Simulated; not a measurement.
Input file:

```yaml
crystal:
  periodic: [false, false, false]
  atoms:
    - {symbol: B, position_ang: [0.000000, -0.942503, 1.578277]}
    - {symbol: Ge, position_ang: [0.000000, 0.265030, 0.028430]}
    - {symbol: C, position_ang: [0.000000, -0.754527, -1.592575]}
basis:
  gaussian: {orbitals: cc-pVDZ}
total_charge: 1
magnetization: {spin_polarized: true, initial_magnetization: 2}
hamiltonian: {xc: {name: PBE}}
output: {orbitals: {seedname: orbitals}}
```

```sh
$ dft run in.yaml --threads 1 --pin off --events-out ev --progress --plain --max-ram 2393MiB
```

Log:

```
709 factors; their error is unknown
mean field evaluation 1: about -58173.7846 eV, gradient 6.1e1 eV
mean field evaluation 2: about -57975.0980 eV, gradient 1.1e2 eV
mean field evaluation 4: about -58168.6680 eV, gradient 6.3e1 eV
mean field evaluation 8: about -58201.7611 eV, gradient 1.2e0 eV
mean field evaluation 16: about -58201.8407 eV, gradient 1.9e-5 eV
mean field evaluation 32: about -58200.4089 eV, gradient 1.2e-1 eV
mean field evaluation 64: about -58201.3622 eV, gradient 4.8e0 eV
mean field evaluation 96: about -58200.2146 eV, gradient 6.4e0 eV
mean field evaluation 128: about -58200.4891 eV, gradient 2.4e0 eV
mean field -58201.84072388 eV, -2138.8781959779 hartree, gradient 4.0e-6 eV, S^2 2.291781; 11 other end points of the search recorded, 0 dependent functions left out
reference -58201.84075378 eV, -2138.8781970767 hartree; 22, 20 occupied and 33, 35 virtual orbitals, 709 factors
Total energy: -58201.84075378 eV, -2138.8781970767 hartree
```

Ran on 1 thread of Arm Neoverse V1, shared host: 18 s wall, 0.12 GiB peak host memory.
